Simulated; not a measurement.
# C6H12 (trans-4-Methyl-2-pentene): BHLYP/6-31G(d) (spherical functions)

What is the vertical singlet–triplet gap of C6H12 (trans-4-Methyl-2-pentene) at BHLYP/6-31G* (spherical functions)? 

Program for the calculation: unnamed code.

32 further runs of the same task are left out: 32 set aside as unsound or not needed. Runs told in other sessions of the task aren't counted.

## 1. The structure to begin with

C6H12 has 18 atoms, charge 0, and is taken as a singlet. As SMILES, `C/C=C/C(C)C`. The coordinates come from a PBE0-D4/def2-TZVP relaxation. This is one conformer, not always the lowest.

Some bond lengths: C1–C2 1.491 Å, C2–C3 1.327 Å, C3–C4 1.499 Å, C4–C5 1.528 Å, C4–C6 1.519 Å, C1–H7 1.092 Å, C1–H8 1.095 Å, C1–H9 1.095 Å, C2–H10 1.088 Å, C3–H11 1.091 Å, C4–H12 1.100 Å, C5–H13 1.094 Å, C5–H14 1.093 Å, C5–H15 1.093 Å, C6–H16 1.094 Å, C6–H17 1.092 Å. Some angles: C1–C2–C3 124.7°, C2–C3–C4 127.2°, C3–C4–C5 109.9°, C3–C4–C6 114.1°, C5–C4–C6 110.9°, C1–C2–H10 116.1°, C3–C2–H10 119.3°, C2–C1–H7 111.4°, C2–C1–H8 111.2°, C2–C1–H9 111.2°.

## 2. A single-point energy at BHLYP/6-31G(d) (spherical functions)

Input file job.yaml:

```yaml
crystal:
  periodic: [false, false, false]
  atoms:
    - {symbol: C, position_ang: [2.785440, 0.501100, 0.222770]}
    - {symbol: C, position_ang: [1.308970, 0.439220, 0.419050]}
    - {symbol: C, position_ang: [0.517780, -0.494560, -0.094780]}
    - {symbol: C, position_ang: [-0.970030, -0.603140, 0.053180]}
    - {symbol: C, position_ang: [-1.629650, -0.629450, -1.324850]}
    - {symbol: C, position_ang: [-1.585360, 0.474150, 0.929120]}
    - {symbol: H, position_ang: [3.139790, -0.320800, -0.402710]}
    - {symbol: H, position_ang: [3.082790, 1.442200, -0.251160]}
    - {symbol: H, position_ang: [3.314760, 0.453270, 1.180020]}
    - {symbol: H, position_ang: [0.874440, 1.225910, 1.031910]}
    - {symbol: H, position_ang: [0.973950, -1.272670, -0.708240]}
    - {symbol: H, position_ang: [-1.172020, -1.576050, 0.524800]}
    - {symbol: H, position_ang: [-1.479630, 0.324340, -1.838490]}
    - {symbol: H, position_ang: [-1.206980, -1.416970, -1.953750]}
    - {symbol: H, position_ang: [-2.705220, -0.805250, -1.241050]}
    - {symbol: H, position_ang: [-1.428260, 1.467260, 0.498050]}
    - {symbol: H, position_ang: [-1.157830, 0.471030, 1.934370]}
    - {symbol: H, position_ang: [-2.662960, 0.320400, 1.021780]}
basis:
  gaussian:
    orbitals: 6-31G_st_-spherical.json
accuracy: high
hamiltonian:
  xc: {name: BHLYP}
output: {orbitals: {seedname: orbitals}}
```

The basis set 6-31G* is read from a file made from the Basis Set Exchange's data (not shown).

Started as:

```
dft run job.yaml --threads 1 --pin off --max-ram 3480MiB --events-out events.jsonl --progress --plain --runs-dir runs
```

Log:

```text
Warning: RAYON_NUM_THREADS=1 ignored (pool sized by the plan → 1); use --threads N
Functional definition: BHLYP
  name "BHLYP"
  parameter a = 0.5
  exchange = (1 - a)*b88_x + a*exact_x
  correlation = lyp_c
2820 factors; integrals over basis functions are off by at most 1.6e-8 eV
mean field evaluation 1: about -6406.8843 eV, gradient 4.7e1 eV
mean field evaluation 2: about -6409.2315 eV, gradient 3.6e1 eV
mean field evaluation 4: about -6412.4624 eV, gradient 1.4e0 eV
mean field evaluation 8: about -6413.3861 eV, gradient 3.5e-1 eV
mean field evaluation 16: about -6413.3867 eV, gradient 2.1e-5 eV
mean field -6413.38672868 eV, -235.6876151292 hartree, gradient 3.7e-8 eV, S^2 0.000000; 0 other end points of the search recorded, 0 dependent functions left out
reference -6413.38675768 eV, -235.6876161950 hartree; 24, 24 occupied and 84, 84 virtual orbitals, 2820 factors
Total energy: -6413.38675768 eV, -235.6876161950 hartree
```

It took 9 s on 1 thread of Intel Xeon 6975P-C (Granite Rapids), shared host; peak memory 0.48 GiB.

## 3. The triplet at the same level

Input file run.yaml:

```yaml
crystal:
  periodic: [false, false, false]
  atoms:
    - {symbol: C, position_ang: [2.785440, 0.501100, 0.222770]}
    - {symbol: C, position_ang: [1.308970, 0.439220, 0.419050]}
    - {symbol: C, position_ang: [0.517780, -0.494560, -0.094780]}
    - {symbol: C, position_ang: [-0.970030, -0.603140, 0.053180]}
    - {symbol: C, position_ang: [-1.629650, -0.629450, -1.324850]}
    - {symbol: C, position_ang: [-1.585360, 0.474150, 0.929120]}
    - {symbol: H, position_ang: [3.139790, -0.320800, -0.402710]}
    - {symbol: H, position_ang: [3.082790, 1.442200, -0.251160]}
    - {symbol: H, position_ang: [3.314760, 0.453270, 1.180020]}
    - {symbol: H, position_ang: [0.874440, 1.225910, 1.031910]}
    - {symbol: H, position_ang: [0.973950, -1.272670, -0.708240]}
    - {symbol: H, position_ang: [-1.172020, -1.576050, 0.524800]}
    - {symbol: H, position_ang: [-1.479630, 0.324340, -1.838490]}
    - {symbol: H, position_ang: [-1.206980, -1.416970, -1.953750]}
    - {symbol: H, position_ang: [-2.705220, -0.805250, -1.241050]}
    - {symbol: H, position_ang: [-1.428260, 1.467260, 0.498050]}
    - {symbol: H, position_ang: [-1.157830, 0.471030, 1.934370]}
    - {symbol: H, position_ang: [-2.662960, 0.320400, 1.021780]}
basis:
  gaussian:
    orbitals: 6-31G_st_-spherical.json
output: {orbitals: {seedname: orbitals}}
magnetization:
  spin_polarized: true
  initial_magnetization: 2
hamiltonian:
  xc: {name: BHLYP}
accuracy: high
```

The basis set 6-31G* is read from a file made from the Basis Set Exchange's data (not shown).

Started as:

```
dft run run.yaml --threads 1 --pin off --max-ram 3480MiB --events-out events.jsonl --progress --plain --runs-dir runs
```

Log:

```text
Warning: RAYON_NUM_THREADS=1 ignored (pool sized by the plan → 1); use --threads N
[... 5 set-up lines as earlier in the session ...]
2820 factors; integrals over basis functions are off by at most 1.6e-8 eV
mean field evaluation 1: about -6403.1136 eV, gradient 3.3e1 eV
mean field evaluation 2: about -6405.7708 eV, gradient 2.5e1 eV
mean field evaluation 4: about -6409.0433 eV, gradient 9.5e-1 eV
mean field evaluation 8: about -6409.0371 eV, gradient 2.6e-2 eV
mean field evaluation 16: about -6409.0371 eV, gradient 6.5e-5 eV
mean field -6409.03711947 eV, -235.5277699390 hartree, gradient 8.4e-8 eV, S^2 2.009690; 0 other end points of the search recorded, 0 dependent functions left out
reference -6409.03714862 eV, -235.5277710104 hartree; 25, 23 occupied and 83, 85 virtual orbitals, 2820 factors
Total energy: -6409.03714862 eV, -235.5277710104 hartree
```

It took 13 s on 1 thread of Intel Xeon 6975P-C (Granite Rapids), shared host; peak memory 0.67 GiB.

## 4. Summary of results

Level: BHLYP/6-31G* (spherical functions).

| quantity | value |
| --- | --- |
| singlet: total energy | -235.68762 Eh |
| singlet: HOMO energy | -7.65 eV |
| singlet: LUMO energy | 2.41 eV |
| singlet: HOMO–LUMO gap | 10.07 eV |
| triplet: total energy | -235.52777 Eh |
| triplet: HOMO energy (highest over α and β) | -3.37 eV |
| triplet: LUMO energy (lowest over α and β) | -1.88 eV |
| triplet: ⟨S²⟩ | 2.010 |
| vertical energy of the triplet above the singlet | 4.350 eV |

What this shows: At this shape the triplet lies 4.35 eV (420 kJ/mol) above the singlet.
